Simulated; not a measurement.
Bulk modulus B0 of anti-La2O3-type Mg₃Sb₂ at several levels of theory

No measured value is used here.

```csv
level (code),value (GPa),cell (Å³/atom)
LDA,…,24.94
PBE,41.7,26.60
PBEsol+SOC,44.8,25.76
r²SCAN,45.9,26.18
r²SCAN+SOC,45.8,26.18
```

**Question.** Complete the blanks.

**Answer.** 
- LDA, value (GPa): 47.7

PBEsol+SOC: the gap of the solid is closed in this run. Each level is taken at its own relaxed cell. Cutoffs differ between the levels. The program's density-functional and Hartree–Fock values are scalar-relativistic unless marked +SOC, with PAW data made under PBE.
